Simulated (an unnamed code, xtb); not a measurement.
# C3H4Cl−: which of two isomers lies lower

We compare I, `C/C=[C-]/Cl`, a singlet, with II, `[CH2-]/C=C\Cl`, a singlet. Both are isolated ions in the gas phase, relaxed with r2SCAN-D4/def2-SVPD; the shapes shown needn't be the lowest conformers.

I (Å):

```
atom    x (Å)    y (Å)   z (Å)
   C  -2.0459   0.3693  1.9105
   C  -0.7364   0.6535  2.6020
   C  -0.0262  -0.3784  3.1102
  Cl   1.5917   0.3731  3.9196
   H  -2.9012   0.8772  2.3994
   H  -2.0473   0.7038  0.8539
   H  -2.2428  -0.7145  1.9233
   H  -0.4317   1.7134  2.6512
```

II (Å):

```xyz
8

C    -2.0723   -0.1560    1.8688
C    -1.3848    0.8388    2.5387
C    -0.1266    0.8986    3.1548
Cl    1.0514   -0.4418    2.7620
H    -1.6150   -1.1291    1.6706
H    -3.1115   -0.0034    1.5650
H    -1.9284    1.7897    2.6855
H     0.4233    1.8430    3.2070
```

Energies in hartree; the thermal terms are from r2SCAN-D4/def2-SVPD harmonic frequencies (ideal gas, rigid rotor, one conformer each, 298.15 K, 1 atm) and include the zero-point energy:

|  | I | II |
| --- | --- | --- |
| E, CCSD(T)/def2-SVPD | −575.789718 | −575.790687 |
| E, MP2/def2-SVPD | −575.721261 | −575.727213 |
| E, MP2/def2-TZVPPD | −576.117624 | −576.125206 |
| zero-point energy | 0.055715 | 0.055275 |
| H(298 K) − E | 0.061846 | 0.061189 |
| G(298 K) − E | 0.027775 | 0.027495 |

**Question.** Correct the CCSD(T) difference for the basis set by the MP2 change, then work out ΔE, ΔE₀, ΔH and ΔG for I → II in kcal/mol (1 Eh = 627.51 kcal/mol) and the equilibrium ratio [II]/[I].

**Answer.** 1. Differences II − I: CCSD(T) −0.000969, MP2 in the small set −0.005952, MP2 in the large set −0.007582 Eh.
2. ΔE = −0.000969 + (−0.007582 − (−0.005952)) = −0.002599 Eh = −1.63 kcal/mol.
3. ΔE₀ = ΔE + ΔZPE = −0.002599 + (−0.000440) Eh = −1.91 kcal/mol.
4. ΔH = ΔE + (−0.000657) Eh = −2.04 kcal/mol.
5. ΔG = ΔE + (−0.000280) Eh = −1.81 kcal/mol, so ΔS = (ΔH − ΔG)/T = −3.3 J/(mol K).
6. kT = 0.9442 mEh, so K = [II]/[I] = exp(−ΔG/kT) = exp(+3.05) ≈ 21.

The sums favour II, but ΔE leans on the basis-set step (CCSD(T) alone has the other sign or is under 1 kcal/mol), so the order isn't settled. An error of 1 kcal/mol in ΔG would change K by a factor of 5.4. HF/STO-3G, HF/def2-SVPD gave ΔE the other sign. Mirror images and further conformers aren't counted.

As drawn, both hold the same kinds of bond in the same numbers. Structure I has 1 methyl group, II 0.

Other levels gave ΔE = −6.1 (GFN2-xTB); +15.7 (HF/STO-3G, GFN2-xTB geometries); −5.1 (r2SCAN-D4/def2-SVPD//GFN2-xTB); −5.4 (r2SCAN-D4/def2-SVPD); +1.2 (HF/def2-SVPD); −3.7 (MP2/def2-SVPD); −0.6 (CCSD(T)/def2-SVPD) kcal/mol. The correlated steps freeze 8 core orbitals. Programs: unnamed code, xtb 6.7.1.

Wall time of the runs with 8 atoms in the input: unnamed code (12 runs), 0.38 s to 2.4 min each. They ran on 2 threads of Intel Xeon at 2.5 GHz (Skylake/Cascade Lake). Each time covers all that its run computed. The hosts were shared, and the unnamed code was a development build.
